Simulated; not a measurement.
Input file:

```yaml
crystal:
  periodic: [false, false, false]
  atoms:
    - {symbol: Si, position_ang: [0.038602, 0.000001, 1.777534]}
    - {symbol: As, position_ang: [-0.041196, 0.000000, -0.642113]}
    - {symbol: H, position_ang: [0.993268, 1.094128, -0.900271]}
    - {symbol: H, position_ang: [0.993261, -1.094135, -0.900270]}
basis:
  gaussian: {orbitals: cc-pVDZ}
magnetization: {spin_polarized: true, initial_magnetization: 6}
hamiltonian: {pseudopotentials: {relativity: none}}
correlation: {method: ccsd, electrons: valence}
accuracy: high
output: {forces: true}
```

```sh
$ dft run in.yaml --threads 1 --pin off --events-out ev --progress --plain --max-ram 2393MiB
```

(1) What does the program do with this input?

## Answers

(1) Refused. The input was made wrong on purpose (multiplicity of wrong parity), so the run isn't a sound calculation of what was asked.
```
Error: a molecule whose nuclei and cores have a total charge of 49 cannot have a net charge of 0 together with 6 unpaired electrons
```

Time and hardware: the CCSD/cc-pVDZ run behind this (4 atoms in its input) lasted 0.03 s of wall time on one thread of Arm Neoverse V1. The host was shared, and the program was a development build.
